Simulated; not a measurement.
Born–Oppenheimer molecular dynamics of CH5B (7 atoms, charge 0, multiplicity 1). It starts from a relaxed structure.

Computed with RKS B3LYP/def2-SVP.

```
ensemble                      : NVE (velocity Verlet)
time step                     : 0.5 fs
steps asked                   : 100
starting velocities drawn for : 200 K
masses                        : H 2.014 u
seed                          : 11524
```

Frames 0.5 fs apart, positions in Å, forces in eV/Å.

Velocities at 5 fs (Å/ps):

```
B 1.28 -0.21 0.80
C -1.57 -1.71 -2.64
H 2.04 0.27 -5.81
H 1.81 9.33 0.42
H -0.40 1.00 -0.48
H 4.89 -5.14 2.13
H -5.80 5.85 15.17
```

```xyz
7
Properties=species:S:1:pos:R:3:forces:R:3 time_fs=5 energy_less_start_eV=0.070 T=92
B 0.012 -0.018 0.019 -0.58 0.08 0.49
C -0.017 -0.072 1.556 -0.02 -0.44 0.93
H -0.992 -0.386 2.014 0.63 0.13 -0.22
H 0.851 -0.561 2.040 -0.28 -0.23 -0.07
H 0.134 0.977 1.863 -0.17 0.45 -0.05
H 1.033 -0.123 -0.561 0.48 -0.02 -0.55
H -1.042 0.208 -0.504 -0.07 0.03 -0.53
7
Properties=species:S:1:pos:R:3:forces:R:3 time_fs=5.5 energy_less_start_eV=0.073 T=87
B 0.012 -0.018 0.019 -0.56 0.08 0.45
C -0.018 -0.073 1.554 0.08 -0.35 0.96
H -0.990 -0.386 2.011 0.56 0.11 -0.18
H 0.852 -0.556 2.040 -0.27 -0.26 -0.06
H 0.134 0.978 1.863 -0.19 0.41 -0.08
H 1.036 -0.126 -0.560 0.43 -0.02 -0.54
H -1.044 0.211 -0.496 -0.04 0.02 -0.55
7
Properties=species:S:1:pos:R:3:forces:R:3 time_fs=6 energy_less_start_eV=0.076 T=83
B 0.013 -0.018 0.020 -0.53 0.09 0.39
C -0.018 -0.074 1.553 0.19 -0.23 0.97
H -0.988 -0.385 2.007 0.47 0.07 -0.13
H 0.852 -0.552 2.040 -0.26 -0.29 -0.05
H 0.133 0.979 1.862 -0.20 0.35 -0.10
H 1.039 -0.128 -0.560 0.35 -0.01 -0.51
H -1.048 0.214 -0.490 -0.01 0.02 -0.57
7
Properties=species:S:1:pos:R:3:forces:R:3 time_fs=6.5 energy_less_start_eV=0.077 T=81
B 0.013 -0.018 0.021 -0.49 0.09 0.32
C -0.019 -0.075 1.552 0.30 -0.10 0.97
H -0.985 -0.385 2.004 0.36 0.03 -0.07
H 0.852 -0.548 2.040 -0.24 -0.32 -0.03
H 0.132 0.981 1.862 -0.22 0.28 -0.14
H 1.043 -0.131 -0.561 0.26 0.01 -0.47
H -1.050 0.217 -0.484 0.02 0.01 -0.58
7
Properties=species:S:1:pos:R:3:forces:R:3 time_fs=7 energy_less_start_eV=0.079 T=78
B 0.013 -0.018 0.021 -0.43 0.09 0.24
C -0.020 -0.076 1.552 0.43 0.04 0.95
H -0.982 -0.385 2.001 0.23 -0.01 0.00
H 0.852 -0.545 2.040 -0.21 -0.35 -0.01
H 0.131 0.983 1.861 -0.24 0.20 -0.17
H 1.047 -0.133 -0.562 0.16 0.02 -0.43
H -1.053 0.220 -0.479 0.06 0.00 -0.58
7
Properties=species:S:1:pos:R:3:forces:R:3 time_fs=7.5 energy_less_start_eV=0.082 T=74
B 0.013 -0.018 0.022 -0.37 0.09 0.16
C -0.020 -0.077 1.551 0.56 0.18 0.92
H -0.979 -0.384 1.997 0.09 -0.06 0.07
H 0.852 -0.542 2.040 -0.18 -0.37 0.01
H 0.130 0.985 1.860 -0.25 0.13 -0.19
H 1.051 -0.136 -0.564 0.05 0.03 -0.37
H -1.056 0.223 -0.474 0.10 0.00 -0.59
7
Properties=species:S:1:pos:R:3:forces:R:3 time_fs=8 energy_less_start_eV=0.085 T=69
B 0.014 -0.018 0.023 -0.30 0.09 0.07
C -0.021 -0.078 1.551 0.69 0.32 0.87
H -0.976 -0.384 1.994 -0.05 -0.10 0.14
H 0.851 -0.539 2.040 -0.14 -0.40 0.04
H 0.128 0.987 1.859 -0.27 0.05 -0.22
H 1.055 -0.139 -0.566 -0.06 0.05 -0.31
H -1.059 0.226 -0.470 0.14 -0.01 -0.58
7
Properties=species:S:1:pos:R:3:forces:R:3 time_fs=8.5 energy_less_start_eV=0.089 T=63
B 0.014 -0.018 0.024 -0.24 0.09 -0.03
C -0.021 -0.079 1.551 0.80 0.46 0.82
H -0.972 -0.383 1.990 -0.20 -0.15 0.21
H 0.850 -0.537 2.040 -0.10 -0.42 0.06
H 0.126 0.990 1.858 -0.27 -0.02 -0.24
H 1.060 -0.141 -0.568 -0.18 0.07 -0.25
H -1.062 0.229 -0.467 0.19 -0.02 -0.58
7
Properties=species:S:1:pos:R:3:forces:R:3 time_fs=9 energy_less_start_eV=0.093 T=57
B 0.013 -0.018 0.025 -0.17 0.09 -0.11
C -0.021 -0.080 1.551 0.90 0.58 0.76
H -0.969 -0.383 1.988 -0.33 -0.19 0.28
H 0.849 -0.535 2.041 -0.06 -0.44 0.09
H 0.124 0.992 1.856 -0.28 -0.09 -0.25
H 1.063 -0.143 -0.571 -0.29 0.08 -0.19
H -1.064 0.232 -0.465 0.23 -0.03 -0.57
7
Properties=species:S:1:pos:R:3:forces:R:3 time_fs=9.5 energy_less_start_eV=0.097 T=50
B 0.013 -0.018 0.025 -0.11 0.08 -0.20
C -0.021 -0.081 1.551 0.98 0.69 0.71
H -0.966 -0.383 1.985 -0.45 -0.23 0.34
H 0.848 -0.534 2.041 -0.02 -0.45 0.11
H 0.121 0.995 1.855 -0.28 -0.14 -0.26
H 1.067 -0.146 -0.574 -0.39 0.09 -0.13
H -1.066 0.234 -0.463 0.27 -0.04 -0.56
7
Properties=species:S:1:pos:R:3:forces:R:3 time_fs=10 energy_less_start_eV=0.101 T=45
B 0.013 -0.018 0.026 -0.06 0.08 -0.28
C -0.021 -0.081 1.552 1.03 0.77 0.65
H -0.964 -0.384 1.983 -0.54 -0.26 0.38
H 0.847 -0.534 2.041 0.02 -0.46 0.13
H 0.118 0.997 1.852 -0.28 -0.19 -0.27
H 1.070 -0.148 -0.577 -0.48 0.11 -0.08
H -1.068 0.237 -0.462 0.31 -0.05 -0.54
7
Properties=species:S:1:pos:R:3:forces:R:3 time_fs=10.5 energy_less_start_eV=0.103 T=41
B 0.013 -0.017 0.027 -0.01 0.07 -0.35
C -0.021 -0.082 1.552 1.05 0.82 0.60
H -0.962 -0.385 1.981 -0.60 -0.28 0.41
H 0.846 -0.534 2.042 0.06 -0.47 0.15
H 0.115 0.999 1.850 -0.27 -0.22 -0.26
H 1.073 -0.150 -0.580 -0.56 0.12 -0.03
H -1.069 0.240 -0.461 0.34 -0.05 -0.52
```

Of the whole run (50 fs, mean temperature of the second half 97 K): The conserved energy stayed within 0.049 meV per atom of its start (net change 0.03 meV per atom), so the integration is sound. A run of 0.05 ps of so small a system gives no equilibrium averages.

Time of the run: 39 s on 1 thread of AMD EPYC 9R45 96-Core Processor (Zen 5) (shared host), peak memory 0.11 GiB.
